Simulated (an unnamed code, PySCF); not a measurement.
**ClNa (SMILES [Na][Cl]): values from several kinds of calculation**

| quantity | value | level | conditions |
|---|---|---|---|
| dipole moment | 8.87 D | CAM-B3LYP/def2-TZVPD, PySCF | [1] |
| dipole moment | 9.30 D | HF/def2-TZVPD, PySCF | [2] |
| dipole moment | 9.28 D | HF/def2-TZVPD, PySCF | [1] |
| dipole moment | 8.57 D | PBE/def2-TZVPD, PySCF | [2] |
| dipole moment | 8.92 D | r2SCAN/def2-TZVPD, PySCF | [2] |
| highest occupied level | -7.93 eV | CAM-B3LYP/def2-TZVPD, PySCF | [1] |
| highest occupied level | -9.62 eV | HF/def2-TZVPD, PySCF | [2] |
| highest occupied level | -9.62 eV | HF/def2-TZVPD, PySCF | [1] |
| highest occupied level | -5.27 eV | PBE/def2-TZVPD, PySCF | [2] |
| highest occupied level | -5.47 eV | r2SCAN/def2-TZVPD, PySCF | [2] |
| mean static polarisability | 31.3 bohr³ | CAM-B3LYP/def2-TZVPD, PySCF | [1] |
| mean static polarisability | 26.6 bohr³ | HF/def2-TZVPD, PySCF | [1] |
| mean static polarisability | 26.6 bohr³ | HF/def2-TZVPD, PySCF | [2] |
| mean static polarisability | 36.5 bohr³ | PBE/def2-TZVPD, PySCF | [2] |
| mean static polarisability | 32.3 bohr³ | r2SCAN/def2-TZVPD, PySCF | [2] |
| orbital gap | 6.64 eV | CAM-B3LYP/def2-TZVPD, PySCF | [1] |
| orbital gap | 9.12 eV | HF/def2-TZVPD, PySCF | [1] |
| orbital gap | 9.11 eV | HF/def2-TZVPD, PySCF | [2] |
| orbital gap | 3.00 eV | PBE/def2-TZVPD, PySCF | [2] |
| orbital gap | 3.98 eV | r2SCAN/def2-TZVPD, PySCF | [2] |
| atomisation energy | 99.8 kcal/mol | CCSD(T)/CBS(def2-TZVPP,def2-QZVPP) + [CCSDT(Q) - CCSD(T)]/def2-QZVPP + [FCI - CCSDT(Q)]/def2-SVP, the unnamed code | [3] |

[1] gas phase, geometry B3LYP-D3(BJ)/def2-TZVPD. [2] gas phase, geometry PBE-D3(BJ)/def2-TZVPD. [3] electronic, to ground-state atoms. No spin-orbit coupling.

Levels differ between rows, so values are not all on one footing.

The unnamed code is a first-principles code.
